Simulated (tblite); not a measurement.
# One shape, several levels: doublet C3H2ClF+

Wanted: a comparison of 3 runs (IPEA1-xTB, GFN2-xTB, GFN1-xTB) of doublet C3H2ClF+. 

The calculation is run with tblite 0.8.0.

14 further runs of the same task are left out: 14 set aside as unsound or not needed.

## (1) The system as given

The species is C3H2ClF+ (7 atoms), meant as a doublet with charge +1. As SMILES of the parent species, `C=C=C(F)Cl`. The coordinates come from a GFN2-xTB relaxation. That shape belongs to the parent species and isn't relaxed for this state.

Bond lengths: C1–C2 1.294 Å, C2–C3 1.297 Å, C3–F4 1.343 Å, C3–Cl5 1.732 Å, C1–H6 1.079 Å, C1–H7 1.079 Å. Angles: C1–C2–C3 178.7°, C2–C3–F4 123.3°, C2–C3–Cl5 124.1°, F4–C3–Cl5 112.6°, C2–C1–H6 121.6°, C2–C1–H7 121.7°, H6–C1–H7 116.7°.

## (2) Energy and forces at IPEA1-xTB (run 1)

Contents of xtb_job.py:

```python
import json
import numpy as np
from ase import Atoms
from ase.units import Bohr
from tblite.ase import TBLite
from ase.units import kJ, mol as mol_
from ase.units import Debye

mol = Atoms(["C", "C", "C", "F", "Cl", "H", "H"], positions=Bohr * np.array([
    [-0.713731, -1.965712, 1.551182],
    [-0.035300, -0.189256, 0.012869],
    [0.655300, 1.621990, -1.486459],
    [1.383714, 1.242854, -3.888754],
    [0.729472, 4.780043, -0.633002],
    [0.635968, -2.919702, 2.745451],
    [-2.655405, -2.570198, 1.698694],
]))
start = mol.get_positions()

mol.calc = TBLite(
    method="IPEA1-xTB",
    charge=1,
    multiplicity=2,
    accuracy=0.1,
    spin_polarization=1.0,
    verbosity=0,
)
print(f"Potential energy: {mol.get_potential_energy() / (kJ / mol_):.6f} kJ/mol")
print(f"Dipole: {np.linalg.norm(mol.get_dipole_moment()) / Debye:.4f} D")
print("Charges:", np.round(mol.get_charges(), 4))
print("Forces (eV/angstrom):")
for a, F in zip(mol, mol.get_forces()):
    print(f"{a.symbol:<2} {F[0]:11.6f} {F[1]:11.6f} {F[2]:11.6f}")
json.dump(dict(energy=mol.get_potential_energy(), forces=mol.get_forces().tolist(), dipole=mol.get_dipole_moment().tolist(), charges=mol.get_charges().tolist(),
               symbols=mol.get_chemical_symbols(), start=start.tolist(), final=mol.positions.tolist()), open("results.json", "w"))
```

The run is started by

```sh
python xtb_job.py
```

The log of the run:

```text
Potential energy: -45883.697020 kJ/mol
Dipole: 1.6959 D
Charges: [ 0.041   0.1116  0.2492 -0.0185  0.2405  0.1882  0.1879]
Forces (eV/angstrom):
C     0.517598    1.486014   -1.175731
C    -1.129430   -2.922287    2.605054
C     1.542311    3.963713   -3.491658
F    -0.734788    0.632617    2.521900
Cl   -0.037338   -2.685853   -0.795633
H     0.083608   -0.252568    0.218581
H    -0.241960   -0.221636    0.117488
```

It took 0.35 s on 1 thread of Intel Xeon at 2.70GHz, shared host.

## (3) Energy and forces at GFN2-xTB (run 2)

Contents of geom.xyz:

```xyz
7

C     -0.377690    -1.040210     0.820850
C     -0.018680    -0.100150     0.006810
C      0.346770     0.858320    -0.786600
F      0.732230     0.657690    -2.057840
Cl     0.386020     2.529490    -0.334970
H      0.336540    -1.545040     1.452830
H     -1.405180    -1.360090     0.898910
```

Contents of run.py:

```python
"""GFN2-xTB energy and gradient"""
import json
import numpy as np
from tblite.interface import Calculator
from tblite.interface import symbols_to_numbers

symbols = list(map(str, np.loadtxt("geom.xyz", skiprows=2, usecols=0, dtype=str, ndmin=1)))
numbers = np.array(symbols_to_numbers(symbols))
positions = np.loadtxt("geom.xyz", skiprows=2, usecols=(1, 2, 3), ndmin=2) / 0.5291772

calculator = Calculator("GFN2-xTB", numbers, positions, charge=1, uhf=1)
calculator.set("accuracy", 0.1)
calculator.add("spin-polarization", 1.0)
res = calculator.singlepoint()

print(f"E(total): {res.get('energy') * 2625.4996:.8f} kJ/mol")
eps = np.atleast_2d(res.get("orbital-energies")) * 27.211386
occ = np.atleast_2d(res.get("orbital-occupations"))
filled = occ.sum(axis=0) if eps.shape[0] == 1 else occ[0]
homo = np.nonzero(filled > 0.5)[0].max()
print(f"HOMO {eps[0, homo]:.4f} eV")
if homo + 1 < eps.shape[1]:
    print(f"LUMO {eps[0, homo + 1]:.4f} eV, gap {eps[0, homo + 1] - eps[0, homo]:.4f} eV")
mu = res.get("dipole") * 2.541746
print(f"Dipole moment: {np.linalg.norm(mu):.4f} D, components " + " ".join(f"{c:.4f}" for c in mu))
q = res.get("charges")
g = res.get("gradient")
print("atom     charge      dE/dx        dE/dy        dE/dz   (Eh/bohr)")
for i, s in enumerate(symbols):
    print(f"{s:<2}{i + 1:<3} {q[i]:9.4f} {g[i, 0]:12.7f} {g[i, 1]:12.7f} {g[i, 2]:12.7f}")
print(f"gradient norm {np.linalg.norm(g):.6f} Eh/bohr")
out = {k: np.asarray(res.get(k)).tolist() for k in ("energy", "gradient", "charges", "dipole", "orbital-energies", "orbital-occupations")}
out.update(symbols=symbols, positions=(positions * 0.529177210903).tolist())
json.dump(out, open("results.json", "w"))
```

The run is started by

```sh
python run.py
```

The log of the run:

```text
------------------------------------------------------------
  cycle        total energy    energy error   density error
------------------------------------------------------------
      1     -15.98577346507  -1.6161019E+01   2.0959516E-01
      2     -16.07185763683  -8.6084172E-02   1.2772266E-01
      3     -16.10639576560  -3.4538129E-02   7.4227753E-02
      4     -16.08489148015   2.1504285E-02   4.9444801E-02
      5     -16.11815662238  -3.3265142E-02   1.0663129E-02
      6     -16.11865929777  -5.0267539E-04   7.0963726E-03
      7     -16.11881683851  -1.5754074E-04   5.6460176E-03
      8     -16.11898488872  -1.6805020E-04   2.8065233E-03
      9     -16.11901992229  -3.5033577E-05   1.7606480E-03
     10     -16.11903529920  -1.5376909E-05   5.6696079E-04
     11     -16.11903589017  -5.9096467E-07   2.2629832E-04
     12     -16.11903607622  -1.8605395E-07   1.2950253E-04
     13     -16.11903612501  -4.8787108E-08   1.8479443E-05
     14     -16.11903612583  -8.1772455E-10   7.0039989E-06
     15     -16.11903612593  -1.0856027E-10   1.5225680E-06
------------------------------------------------------------

 total:                                   0.006 sec
E(total): -42320.52290103 kJ/mol
HOMO -17.6701 eV
LUMO -13.5253 eV, gap 4.1448 eV
Dipole moment: 2.9479 D, components -0.3402 2.2695 1.8503
atom     charge      dE/dx        dE/dy        dE/dz   (Eh/bohr)
C 1     -0.0300   -0.0103362   -0.0276949    0.0238761
C 2      0.0809    0.0213362    0.0579058   -0.0479897
C 3      0.2884   -0.0222821   -0.0538022    0.0516279
F 4     -0.0515    0.0077432   -0.0009519   -0.0246805
Cl5      0.2358    0.0005323    0.0159300    0.0036574
H 6      0.2383   -0.0016190    0.0046323   -0.0042267
H 7      0.2381    0.0046257    0.0039808   -0.0022646
gradient norm 0.120969 Eh/bohr
```

It took 0.17 s on 1 thread of Intel Xeon at 2.70GHz, shared host.

## (4) Energy and forces at GFN1-xTB (run 3)

Contents of input.xyz:

```xyz
7
start geometry
C     -0.377690    -1.040210     0.820850
C     -0.018680    -0.100150     0.006810
C      0.346770     0.858320    -0.786600
F      0.732230     0.657690    -2.057840
Cl     0.386020     2.529490    -0.334970
H      0.336540    -1.545040     1.452830
H     -1.405180    -1.360090     0.898910
```

Contents of calc.py:

```python
"""GFN1-xTB energy and gradient"""
import json
import numpy as np
from tblite.interface import Calculator
from tblite.interface import symbols_to_numbers

symbols = list(map(str, np.loadtxt("input.xyz", skiprows=2, usecols=0, dtype=str, ndmin=1)))
numbers = np.array(symbols_to_numbers(symbols))
positions = np.loadtxt("input.xyz", skiprows=2, usecols=(1, 2, 3), ndmin=2) / 0.52917721

xtb = Calculator("GFN1-xTB", numbers, positions, charge=1, uhf=1)
xtb.set("accuracy", 0.1)
res = xtb.singlepoint()

print(f"Total energy: {res.get('energy') * 627.5095:.8f} kcal/mol")
eps = np.atleast_2d(res.get("orbital-energies")) * 27.211386
occ = np.atleast_2d(res.get("orbital-occupations"))
filled = occ.sum(axis=0) if eps.shape[0] == 1 else occ[0]
homo = np.nonzero(filled > 0.5)[0].max()
print("  MO   occupation   energy/eV")
for i in range(max(0, homo - 4), min(eps.shape[1], homo + 5)):
    print(f"{i + 1:4d} {filled[i]:10.4f} {eps[0, i]:12.4f}")
mu = res.get("dipole") * 2.541746
print(f"dipole: {np.linalg.norm(mu):.4f} D, components " + " ".join(f"{c:.4f}" for c in mu))
q = res.get("charges")
g = res.get("gradient")
print("atom     charge      dE/dx        dE/dy        dE/dz   (Eh/bohr)")
for i, s in enumerate(symbols):
    print(f"{s:<2}{i + 1:<3} {q[i]:9.4f} {g[i, 0]:12.7f} {g[i, 1]:12.7f} {g[i, 2]:12.7f}")
print(f"gradient norm {np.linalg.norm(g):.6f} Eh/bohr")
out = {k: np.asarray(res.get(k)).tolist() for k in ("energy", "gradient", "charges", "dipole", "orbital-energies", "orbital-occupations")}
out.update(symbols=symbols, positions=(positions * 0.529177210903).tolist())
json.dump(out, open("results.json", "w"))
```

The run is started by

```sh
python calc.py
```

The log of the run:

```text
------------------------------------------------------------
  cycle        total energy    energy error   density error
------------------------------------------------------------
      1     -16.07497128193  -1.6243768E+01   6.1484821E-01
      2     -16.17814898691  -1.0317770E-01   3.1319963E-01
      3     -16.17863334632  -4.8435941E-04   1.6104251E-01
      4     -16.18544220693  -6.8088606E-03   2.6120374E-02
      5     -16.18636545934  -9.2325241E-04   7.6140097E-03
      6     -16.18645642647  -9.0967128E-05   1.9940302E-03
      7     -16.18646242113  -5.9946606E-06   3.3111093E-04
      8     -16.18646247639  -5.5253370E-08   1.6549047E-04
      9     -16.18646250195  -2.5565129E-08   9.1215901E-05
     10     -16.18646251941  -1.7458586E-08   8.3189225E-06
     11     -16.18646251952  -1.0891199E-10   2.0419238E-07
------------------------------------------------------------

 total:                                   0.004 sec
Total energy: -10157.15900239 kcal/mol
  MO   occupation   energy/eV
  10     2.0000     -20.4093
  11     2.0000     -19.6481
  12     2.0000     -19.3683
  13     2.0000     -18.8989
  14     1.0000     -18.0119
  15     0.0000     -13.9711
  16     0.0000     -13.2573
  17     0.0000     -11.8700
  18     0.0000      -9.2266
dipole: 3.0865 D, components -0.1195 2.7815 1.3325
atom     charge      dE/dx        dE/dy        dE/dz   (Eh/bohr)
C 1      0.0334   -0.0064195   -0.0173727    0.0149476
C 2      0.0815    0.0173327    0.0504033   -0.0377086
C 3      0.3575   -0.0233787   -0.0699389    0.0493396
F 4     -0.1429    0.0091211   -0.0009723   -0.0289475
Cl5      0.3439    0.0005436    0.0301920    0.0085193
H 6      0.1634   -0.0020569    0.0041992   -0.0041558
H 7      0.1632    0.0048577    0.0034893   -0.0019946
gradient norm 0.121190 Eh/bohr
```

Run time: 0.22 s. Hardware: 1 thread of Intel Xeon at 2.70GHz, shared host.

## (5) The series

| run | level | spin polarization | energy (Eh) | largest force (eV/Å) | wall time |
| --- | --- | --- | --- | --- | --- |
| 1 | IPEA1-xTB | 1 | -17.476177 | 5.503 | 0.35 s |
| 2 | GFN2-xTB | 1 | -16.119036 | 4.020 | 0.17 s |
| 3 | GFN1-xTB | – | -16.186463 | 4.563 | 0.22 s |

## (6) Results

```
                                    quantity         value
                         run 3: total energy  -16.18646 Eh
run 3: HOMO energy (as the program lists it)     -18.01 eV
run 3: LUMO energy (as the program lists it)     -13.97 eV
             run 3: largest force on an atom    4.563 eV/Å
```

In words: Force-field and semi-empirical energies have zeros of their own, so their totals don't compare. All runs together took 0.74 s, the longest 0.35 s.
